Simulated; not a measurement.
Born–Oppenheimer molecular dynamics of BFH2N (5 atoms, charge 0, multiplicity 2). It starts at the highest image of a converged band. Of that band: The profile has 3 maxima (images 2, 5, 7) with wells between them (images 3, 6): this band takes more than one step, which may be the mechanism or a detour left from its start path. Neighbouring images differ by up to 1.8 eV, so the band resolves the path poorly. A vibrational analysis at the climbing image gives one clearly imaginary mode, 1596i cm⁻¹: a first-order saddle point.

These are results of an electronic-structure code, UKS PBE0-D4/def2-SVP, not measurements.

| Property | Result |
| --- | --- |
| ensemble | NVE (velocity Verlet) |
| time step | 0.5 fs |
| steps asked | 200 |
| starting velocities drawn for | 100 K |
| seed | 11775 |

First frame:

```xyz
5
Properties=species:S:1:pos:R:3
N -0.687 0.387 -0.116
B 0.540 -0.237 -0.198
F 1.640 0.064 -0.849
H -1.484 -0.185 0.164
H -0.009 -0.029 0.999
```

Problem. How far do the bonds stretch over the last three quarters of this one trajectory? (Pairs bonded in most of those frames.)

Solution. 
| bond | mean (Å) | spread (Å) | shortest | longest |
| --- | --- | --- | --- | --- |
| N1–B2 | 1.446 | 0.071 | 1.31 | 1.58 |
| N1–H4 | 1.027 | 0.013 | 1.00 | 1.06 |
| N1–H5 | 1.068 | 0.058 | 0.95 | 1.17 |
| B2–F3 | 1.338 | 0.046 | 1.26 | 1.43 |

Mean temperature of the second half: 2651 K. The conserved energy stayed within 0.88 meV per atom of its start (net change 0.076 meV per atom), so the integration is sound. The kinetic energy rose, since the run started high on the potential surface and went downhill. A run of 0.1 ps of so small a system gives no equilibrium averages.

The run took 5.4 min on 1 thread of Arm Neoverse V1 (shared host), peak memory 0.11 GiB.
